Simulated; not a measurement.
This geometry of C₂H₄ClN (8 atoms, charge 0, multiplicity 1) is a first-order saddle point.

Level of theory: RKS PBE-D4/def2-SVP.

```xyz
8
Properties=species:S:1:pos:R:3
N -0.795 1.493 -0.007
C 0.218 0.747 0.210
C 0.276 -0.765 0.084
Cl 0.217 -1.271 -1.654
H -1.605 0.913 -0.305
H 1.167 1.242 0.514
H -0.594 -1.236 0.586
H 1.208 -1.179 0.514
```

Task: Which two structures does it join? (They come from a converged band through this point; their orientation in space is the band's.)

Result: No bond is made or broken. The dihedral N1–C2–C3–Cl4 goes from 0 to 129°.

Image 0:

```xyz
8
Properties=species:S:1:pos:R:3
N -0.672 1.539 -0.221
C 0.075 0.704 0.385
C 0.322 -0.757 0.070
Cl -0.590 -1.334 -1.363
H -1.127 1.054 -1.022
H 0.646 1.052 1.277
H 0.035 -1.388 0.937
H 1.403 -0.928 -0.119
```

Image 10:

```xyz
8
Properties=species:S:1:pos:R:3
N -0.759 1.539 0.211
C 0.216 0.742 -0.007
C 0.190 -0.766 0.035
Cl 0.897 -1.457 -1.477
H -1.625 0.998 0.405
H 1.211 1.181 -0.244
H -0.844 -1.151 0.142
H 0.806 -1.143 0.878
```

Task: How far does it lie above each of them?

Result: 0.192 eV above the first and 0.077 eV above the second. This is the barrier of this one path; another mechanism may lie lower.

The run took 2.8 min on 1 thread of Intel(R) Xeon(R) Processor @ 2.70GHz, on a shared host, peak memory 0.12 GiB.
